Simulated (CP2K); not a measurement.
# AlNH3 (SMILES [NH2][AlH]): GFN1-xTB

Aim: the vertical ionisation energy of AlNH3 at GFN1-xTB, from 2 runs. 

The results are computed with CP2K 2026.2.

2 further runs of the same task are left out: 2 set aside as unsound or not needed. Runs told in other sessions of the task aren't counted.

**1. The system as given**

The species is AlNH3 (5 atoms), meant as a doublet with charge 0. SMILES: `[NH2][AlH]`. The coordinates come from a PBE0-D4/def2-TZVP relaxation. This is one conformer, not always the lowest.

Bond lengths: N1–Al2 1.774 Å, N1–H3 1.007 Å, N1–H4 1.009 Å, Al2–H5 1.604 Å. Angles: N1–Al2–H5 115.7°, Al2–N1–H3 125.4°, Al2–N1–H4 124.3°, H3–N1–H4 110.2°.

**2. The energy at GFN1-xTB**

File molecule.inp:

```
&GLOBAL
    PROJECT_NAME molecule
    RUN_TYPE ENERGY
    PRINT_LEVEL MEDIUM
&END GLOBAL

&FORCE_EVAL
    METHOD QUICKSTEP
    &DFT
        MULTIPLICITY 2
        UKS T
        # Quickstep
        &QS
            METHOD XTB
            EPS_DEFAULT 1.0E-10
            &XTB
                GFN_TYPE 1
                CHECK_ATOMIC_CHARGES F
            &END XTB
        &END QS
        &POISSON
            PERIODIC NONE
            POISSON_SOLVER ANALYTIC
        &END POISSON
        # self-consistent field
        &SCF
            SCF_GUESS ATOMIC
            EPS_SCF 1.0E-07
            MAX_SCF 40
            &OT
                MINIMIZER DIIS
                PRECONDITIONER FULL_ALL
            &END OT
            &OUTER_SCF
                EPS_SCF 1.0E-07
                MAX_SCF 8
            &END OUTER_SCF
        &END SCF
        &PRINT
            &MOMENTS
                PERIODIC F
                REFERENCE COM
                MAX_MOMENT 1
            &END MOMENTS
            &MO_CUBES
                NLUMO 1
                NHOMO -1
                WRITE_CUBE F
            &END MO_CUBES
            &HIRSHFELD OFF
            &END HIRSHFELD
        &END PRINT
    &END DFT
    &SUBSYS
        # vacuum box
        &CELL
            ABC 17.8 19.5 17.4
            PERIODIC NONE
        &END CELL
        &COORD
            N     -0.116600    -0.660800     0.175100
            Al     0.836600     0.833900     0.120800
            H      0.148500    -1.505300     0.655500
            H     -1.010300    -0.782800    -0.277400
            H      0.191800     2.041400    -0.715400
        &END COORD
        &TOPOLOGY
            &CENTER_COORDINATES
            &END CENTER_COORDINATES
        &END TOPOLOGY
    &END SUBSYS
&END FORCE_EVAL
```

Started as:

```
$ OMP_NUM_THREADS=1 cp2k.psmp -i molecule.inp -o molecule.out
```

What it wrote (excerpt; [...] marks lines left out):

```text
CP2K| version string:                                       CP2K version 2026.2
[...]
 GLOBAL| Method name                                                        CP2K
[...]
 GLOBAL| Run type                                                         ENERGY
[...]
                             - Atoms:                                          5
[...]
                             - Spherical basis functions:                     19
[...]
 Number of electrons:                                                          6
[...]
     1 OT DIIS     0.15E+00    0.0     0.05804819        -5.9941097383 -5.99E+00
[...]
    13 OT DIIS     0.15E+00    0.0     0.00000006        -6.0520842109 -3.93E-13
  *** SCF run converged in    13 steps ***
[...]
 TB_DIPOLE| Moment [Debye]          0.59747088      -0.50721326       0.53381859
 TB_DIPOLE| Derivative [a.u.]       0.00000000       0.00000000       0.00000000
[...]
 ENERGY| Total FORCE_EVAL ( QS ) energy [hartree]             -6.052084210944330
[...]
```

Wall time 0.42 s (1 thread of Arm Neoverse V2, shared host).

**3. The singlet cation at the same level**

File job.inp:

```
&global
   project job
   run_type ENERGY
   print_level MEDIUM
&end
&force_eval
   method Quickstep
   &dft
      charge 1
      &qs
         method XTB
         eps_default 1.0E-10
         &xtb
            gfn_type 1
            check_atomic_charges F
         &end
      &end
      &poisson
         periodic NONE
         poisson_solver ANALYTIC
      &end
      &scf
         scf_guess ATOMIC
         eps_scf 1.0E-07
         max_scf 40
         &ot
            minimizer DIIS
            preconditioner FULL_ALL
         &end
         &outer_scf
            eps_scf 1.0E-07
            max_scf 8
         &end
      &end
      &print
         &moments
            periodic F
            reference COM
            max_moment 1
         &end
         &mo_cubes
            nlumo 1
            nhomo -1
            write_cube F
         &end
         &hirshfeld OFF
         &end
      &end
   &end
   &subsys
      &cell
         abc 17.8 19.5 17.4
         periodic NONE
      &end
      &coord
         N     -0.116600    -0.660800     0.175100
         Al     0.836600     0.833900     0.120800
         H      0.148500    -1.505300     0.655500
         H     -1.010300    -0.782800    -0.277400
         H      0.191800     2.041400    -0.715400
      &end
      &topology
         &center_coordinates
         &end
      &end
   &end
&end
```

Started as:

```
$ OMP_NUM_THREADS=1 cp2k.psmp job.inp > job.out
```

What it wrote (excerpt; [...] marks lines left out):

```text
CP2K| version string:                                       CP2K version 2026.2
[...]
 GLOBAL| Method name                                                        CP2K
[...]
 GLOBAL| Run type                                                         ENERGY
[...]
                             - Atoms:                                          5
[...]
                             - Spherical basis functions:                     19
[...]
 Number of electrons:                                                         10
[...]
     1 OT DIIS     0.15E+00    0.0     0.27518853        -5.4674838386 -5.47E+00
[...]
    22 OT DIIS     0.15E+00    0.0     0.00000003        -5.5901251123 -2.84E-14
  *** SCF run converged in    22 steps ***
[...]
 TB_DIPOLE| Moment [Debye]          0.02592403       0.99251457      -0.37644426
 TB_DIPOLE| Derivative [a.u.]       0.00000000       0.00000000       0.00000000
[...]
 ENERGY| Total FORCE_EVAL ( QS ) energy [hartree]             -5.590125112259924
[...]
```

It took 0.38 s on 1 thread of Arm Neoverse V2, shared host.

**4. Outcome**

At GFN1-xTB:

| quantity | value |
| --- | --- |
| doublet AlNH3: total energy | -6.05208 Eh |
| doublet AlNH3: dipole moment (from atomic charges alone) | 0.95 D |
| doublet AlNH3: HOMO energy (highest over α and β) | -8.94 eV |
| doublet AlNH3: dispersion energy | -2.24 kJ/mol |
| singlet cation: total energy | -5.59013 Eh |
| singlet cation: HOMO energy | -17.66 eV |
| singlet cation: dispersion energy | -2.24 kJ/mol |
| vertical ionisation energy (to the singlet cation) | 12.571 eV |

In words: The vertical ionisation energy comes to 12.57 eV (290 kcal/mol). Only the singlet of the ionised species was computed; a triplet could lie lower. No empirical shift is applied, and without it xTB methods put this difference several eV too high. The dipole (doublet AlNH3) comes from point charges on the atoms alone, without atomic dipoles, so it is partial.
